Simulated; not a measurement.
The input, for the program:

```yaml
crystal:
  periodic: [false, false, false]
  atoms:
    - {symbol: B, position_ang: [-2.139224, 1.083571, 0.050000]}
    - {symbol: H, position_ang: [-2.139224, 1.033571, 0.000000]}
    - {symbol: H, position_ang: [-2.139224, -1.033571, 0.000000]}
    - {symbol: H, position_ang: [0.323509, 0.000000, 0.000000]}
    - {symbol: C, position_ang: [1.413509, 0.000000, 0.000000]}
    - {symbol: H, position_ang: [1.827977, 0.000000, 0.996161]}
    - {symbol: H, position_ang: [1.827977, 0.000000, -0.996161]}
basis:
  gaussian: {orbitals: 6-31G, fitting: {mean_field: def2-universal-jkfit}}
magnetization: {spin_polarized: true, initial_magnetization: 2}
hamiltonian: {pseudopotentials: {relativity: none}}
correlation: {method: ccsdt_q, electrons: outside_noble_gas, diis_vectors: 4}
```

```sh
$ dft run in.yaml --threads 1 --pin off --events-out ev --progress --plain --max-ram 2393MiB
```

Question: One thing in this input was set wrong on purpose, beside settings that are merely unusual. What is the gravest fault, and what does the program do?

Answer: Atoms on top of each other. How the run ends: converged.
```
240 factors; integrals over basis functions are off by at most 1.4e-1 eV
mean field evaluation 1: about -1034.7892 eV, gradient 1.2e1 eV
mean field evaluation 2: about -1035.4851 eV, gradient 2.9e0 eV
mean field evaluation 4: about -1035.6132 eV, gradient 1.0e0 eV
mean field evaluation 8: about -1035.5863 eV, gradient 9.8e-2 eV
mean field evaluation 16: about -1036.5053 eV, gradient 1.2e1 eV
mean field evaluation 32: about -1036.7662 eV, gradient 1.1e-5 eV
mean field evaluation 64: about -1037.4839 eV, gradient 5.2e-1 eV
mean field evaluation 96: about -1037.4130 eV, gradient 1.8e0 eV
mean field evaluation 128: about -1037.4511 eV, gradient 7.0e-2 eV
mean field evaluation 160: about -1035.4628 eV, gradient 5.5e-3 eV
...
cycle 131  -4.02267996 eV  change    5.0e-7 eV  update   2.6e-6
cycle 132  -4.02267982 eV  change    1.5e-7 eV  update   2.6e-6
cycle 133  -4.02267977 eV  change    5.1e-8 eV  update   2.3e-6
cycle 134  -4.02268009 eV  change   -3.2e-7 eV  update   1.8e-6
cycle 135  -4.02268066 eV  change   -5.8e-7 eV  update   2.0e-6
cycle 136  -4.02268111 eV  change   -4.5e-7 eV  update   2.3e-6
cycle 137  -4.02268133 eV  change   -2.1e-7 eV  update   1.7e-6
cycle 138  -4.02268177 eV  change   -4.4e-7 eV  update   1.8e-6
cycle 139  -4.02268191 eV  change   -1.4e-7 eV  update   1.9e-6
cycle 140  -4.02268180 eV  change    1.1e-7 eV  update   1.1e-6
perturbative correction -0.00529661 eV, -0.0001946470 hartree
Total energy: -1041.55491118 eV, -38.2764369945 hartree
```

Cost: the CCSDT(Q)/6-31G run behind this (7 atoms in its input) took 42 s of wall time on one thread of Arm Neoverse V2. The host was shared, so the time is rough. The program was a development build.
